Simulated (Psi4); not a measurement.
# M06-2X/def2-TZVPP run of SiH2O (oxosilane)

What is the vertical ionisation energy of SiH2O (oxosilane) at M06-2X/def2-TZVPP? 

The calculation is run with Psi4 1.11.

2 further runs of the same task are left out: 2 set aside as unsound or not needed.

## Step 1: The structure to begin with

SiH2O has 4 atoms, charge 0, and is taken as a singlet. As SMILES, `O=[SiH2]`. The coordinates come from a PBE0-D4/def2-TZVP relaxation.

Bond lengths: O1–Si2 1.516 Å, Si2–H3 1.485 Å, Si2–H4 1.486 Å. Angles: O1–Si2–H3 124.0°, O1–Si2–H4 124.0°, H3–Si2–H4 111.9°.

## Step 2: Energy and gradient at M06-2X/def2-TZVPP

Input file h2osi.xyz:

```xyz
4
H2OSi
O     -0.283200     0.413500     1.469500
Si    -0.006700     0.009800     0.034900
H      0.439900    -1.346000    -0.376200
H     -0.150000     0.922700    -1.128300
```

Input file job.py:

```python
import psi4

psi4.set_memory(2200000000)
psi4.set_num_threads(1)
psi4.set_output_file('psi4.out', False)

with open('h2osi.xyz') as f:
    atoms = ''.join(f.readlines()[2:])
geom = psi4.geometry('0 1\n' + atoms + 'symmetry c1')

psi4.set_options({
    'basis': 'def2-TZVPP',
    'puream': True,
    'e_convergence': 1e-09,
    'd_convergence': 1e-08,
    'scf_type': 'pk',
    'dft_radial_points': 99,
    'dft_spherical_points': 590,
})

result = psi4.gradient("m06-2x")
print('gradient / Eh bohr^-1')
print(result.np.round(6))
```

Run with:

```
$ python job.py
```

psi4.out:

```text
[...]
  Running in c1 symmetry.
[...]
  Nuclear repulsion =   52.484789994440831
[...]
  Multiplicity = 1
[...]
  Nalpha       = 12
  Nbeta        = 12
[...]
    Number of basis functions: 101
[...]
   @RKS iter   1:  -365.68741343477433   -4.24763e-01   7.22145e-03 ADIIS/DIIS
[...]
   @RKS iter  11:  -365.89197525734681   -6.30962e-12   5.26228e-09 DIIS
[...]
    Orbital Energies [Eh]
    ---------------------
    Doubly Occupied:
       1A    -67.051358     2A    -19.588694     3A     -5.591342
       4A     -3.905481     5A     -3.899556     6A     -3.898724
       7A     -1.042740     8A     -0.597746     9A     -0.463059
      10A     -0.428933    11A     -0.386259    12A     -0.360211
[...]
  @RKS Final Energy:  -365.89197525734681
   => Energetics <=
    Nuclear Repulsion Energy =             52.4847899944408312
    One-Electron Energy =                -610.5772998762118959
    Two-Electron Energy =                 206.5921157381520175
    DFT Exchange-Correlation Energy =     -14.3915811137277156
    Empirical Dispersion Energy =           0.0000000000000000
    VV10 Nonlocal Energy =                  0.0000000000000000
    Total Energy =                       -365.8919752573468145
[...]
 Multipole Moments:
 ------------------------------------------------------------------------------------
     Multipole            Electronic (a.u.)      Nuclear  (a.u.)        Total (a.u.)
 ------------------------------------------------------------------------------------
 L = 1.  Multiply by 2.5417464519 to convert [e a0] to [Debye]
 Dipole X            :         -0.1700751            0.4532372            0.2831621
 Dipole Y            :          0.2483787           -0.6618064           -0.4134277
 Dipole Z            :          0.8832086           -2.3521705           -1.4689619
 Magnitude           :                                                    1.5520800
[...]
  -Total Gradient:
     Atom            X                  Y                   Z
    ------   -----------------  -----------------  -----------------
       1       -0.001240753700     0.001810264511     0.006426697318
       2        0.000356453609    -0.000531893262    -0.001775664273
       3        0.001319231155    -0.004053993800    -0.001094493675
       4       -0.000466538052     0.002821734194    -0.003392494856
[...]
```

Standard output:

```text
gradient / Eh bohr^-1
[[-0.001241  0.00181   0.006427]
 [ 0.000356 -0.000532 -0.001776]
 [ 0.001319 -0.004054 -0.001094]
 [-0.000467  0.002822 -0.003392]]
```

It took 20 s on 1 thread of Intel Xeon 6975P-C (Granite Rapids), shared host; peak memory 1.1 GiB.

## Step 3: The doublet cation: a single-point energy at UM06-2X/def2-TZVPP

Input file job.dat:

```
memory 2200 MB

molecule molecule1 {
  1 2
  O
  Si 1 R2
  H 2 R3 1 A3
  H 2 R4 3 A4 1 D4

  R2 = 1.515752
  R3 = 1.485479
  A3 = 124.04596
  R4 = 1.485583
  A4 = 111.91136
  D4 = -179.99635
  units angstrom
  symmetry c1
  no_reorient
  no_com
}

set basis def2-TZVPP
set reference uks
set puream true
set e_convergence 1e-09
set d_convergence 1e-08
set scf_type pk
set dft_radial_points 99
set dft_spherical_points 590
set maxiter 100

e, wfn = energy('m06-2x', return_wfn=True)
```

Run with:

```
$ psi4 -n 1 job.dat job.out
```

job.out:

```text
[...]
  Running in c1 symmetry.
[...]
  Nuclear repulsion =   52.484779902490381
[...]
  Multiplicity = 2
[...]
  Nalpha       = 12
  Nbeta        = 11
[...]
    Number of basis functions: 101
[...]
   @UKS iter   1:  -365.24511607274479    1.75348e-02   6.68447e-03 ADIIS/DIIS
[...]
   @UKS iter  15:  -365.49542882523116   -2.21689e-12   1.76205e-09 DIIS
[...]
   @S^2 Observed:                7.579616150E-01
[...]
    Orbital Energies [Eh]
    ---------------------
    Alpha Occupied:
       1A    -67.356543     2A    -19.991884     3A     -5.897606
       4A     -4.210551     5A     -4.206133     6A     -4.204251
       7A     -1.452679     8A     -0.888516     9A     -0.826295
      10A     -0.782135    11A     -0.764830    12A     -0.694501
    Alpha Virtual:
      13A     -0.307042    14A     -0.225680    15A     -0.163020
      16A     -0.099889    17A     -0.053740    18A     -0.035959
      19A     -0.028412    20A     -0.008909    21A      0.014978
      22A      0.067491    23A      0.102969    24A      0.130193
      25A      0.176842    26A      0.243683    27A      0.325145
[...]
  @UKS Final Energy:  -365.49542882523116
   => Energetics <=
    Nuclear Repulsion Energy =             52.4847799024903807
    One-Electron Energy =                -602.7781265697622075
    Two-Electron Energy =                 199.0192336661598063
    DFT Exchange-Correlation Energy =     -14.2213158241191202
    Empirical Dispersion Energy =           0.0000000000000000
    VV10 Nonlocal Energy =                  0.0000000000000000
    Total Energy =                       -365.4954288252311585
[...]
 Multipole Moments:
 ------------------------------------------------------------------------------------
     Multipole            Electronic (a.u.)      Nuclear  (a.u.)        Total (a.u.)
 ------------------------------------------------------------------------------------
 L = 1.  Multiply by 2.5417464519 to convert [e a0] to [Debye]
 Dipole X            :         -0.0000953            0.0000787           -0.0000167
 Dipole Y            :         -0.0001204            0.0001198           -0.0000006
 Dipole Z            :         -1.1029962            2.4851800            1.3821837
 Magnitude           :                                                    1.3821837
[...]
```

Wall time 27 s (1 thread of Intel Xeon 6975P-C (Granite Rapids), shared host); peak memory 1.1 GiB.

## Step 4: Results

Level: M06-2X/def2-TZVPP.

| quantity | value |
| --- | --- |
| singlet SiH2O: total energy | -365.89198 Eh |
| singlet SiH2O: dipole moment | 3.94 D |
| singlet SiH2O: HOMO energy | -9.80 eV |
| singlet SiH2O: LUMO energy | -1.29 eV |
| singlet SiH2O: HOMO–LUMO gap | 8.51 eV |
| singlet SiH2O: largest force on an atom | 0.349 eV/Å |
| doublet cation: total energy | -365.49543 Eh |
| doublet cation: HOMO energy (highest over α and β) | -18.90 eV |
| doublet cation: LUMO energy (lowest over α and β) | -11.71 eV |
| doublet cation: ⟨S²⟩ | 0.758 |
| vertical ionisation energy (to the doublet cation) | 10.791 eV |

**Reading.** Removing an electron at fixed nuclei costs 10.79 eV (249 kcal/mol). The largest force (singlet SiH2O) is 0.35 eV/Å: the shape isn't a stationary point for this species at this level. The negative HOMO energy of the first species, 9.80 eV, lies 0.99 eV below that difference.
